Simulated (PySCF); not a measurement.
Order these species by their calculated properties.

Species are written as SMILES; each is one conformer at its optimised geometry, gas phase, non-relativistic unless stated. Electronic properties by PySCF.

The conformers computed, where there is a choice (atom-mapped SMILES and torsion angles):
- `[NH2:1][c:2]1[cH:3][cH:4][c:5]([F:6])[cH:7][cH:8]1`: H–N1–C2–C3 -25°, H–N1–C2–C3 -158°
- `[NH2:1][c:2]1[cH:3][cH:4][cH:5][cH:6][c:7]1[F:8]`: H–N1–C2–C3 161°, H–N1–C2–C3 26°

**Question.** Rank by smallest rotational constant, highest first (PBE0-D3(BJ)/def2-TZVP).
A. `Fc1cccnc1` (C5H4FN)
B. `CS` (CH4S)
C. `CC(=O)C#N` (C3H3NO)
D. `c1c(ccc(N)c1)F` (C6H6FN)
E. `Nc1ccccc1F` (C6H6FN)
F. `N#CSC#N` (C2N2S)

**Answer.** B (12.523 GHz), C (3.038 GHz), F (2.236 GHz), A (1.835 GHz), E (1.343 GHz), D (1.163 GHz).

**Question.** By how much do the two ends of that ranking differ?

**Answer.** By 11.360 GHz, between `CS` (CH4S) and `Nc1ccc(F)cc1`.

**Question.** Rank by HOMO energy, lowest first (B97-2/pcSseg-2 at PBE0-D3(BJ)/def2-TZVP geometries).
A. `Nc1ccccc1F`
B. `Fc1cccnc1`
C. `Nc1ccc(F)cc1`
D. `N#CSC#N`
E. `CC(=O)C#N`

**Answer.** D (-8.71 eV), E (-8.53 eV), B (-7.41 eV), A (-5.88 eV), C (-5.75 eV).

**Question.** Give the two extremes of that set in hartree.

**Answer.** `N#CSC#N`: -0.320 Eh; `Nc1ccc(F)cc1`: -0.211 Eh.

**Question.** Rank by HOMO–LUMO gap, highest first (B97-2/pcSseg-2 at PBE0-D3(BJ)/def2-TZVP geometries).
A. `N#CSC#N`
B. `NC1=CC=CC=C1F`
C. `c1(ccc(F)cc1)N`
D. `CC(=O)C#N`
E. `FC1=CC=CN=C1`

**Answer.** A (6.67 eV), E (6.21 eV), D (5.92 eV), B (5.66 eV), C (5.29 eV).

**Question.** Rank by dipole moment, lowest first (B97-2/pcSseg-2 at PBE0-D3(BJ)/def2-TZVP geometries).
A. `N#CSC#N`
B. `CC(=O)C#N`
C. `Nc1ccccc1F`
D. `Fc1cccnc1`
E. `Fc1ccccn1`

**Answer.** C (1.66 D), D (2.04 D), A (3.05 D), E (3.29 D), B (3.54 D).

Wall times with 5 to 14 atoms in the input: B97-2/pcSseg-2 NMR shielding (6 runs), 9.6 to 96 s each on 1 to 2 threads; PBE0-D3(BJ)/def2-TZVP geometry optimisation (6 runs), 13 s to 6.2 min each on one thread. They ran on various Arm Neoverse and Intel Xeon processors. Each time covers all that its run computed. The hosts were shared, so the times are rough.
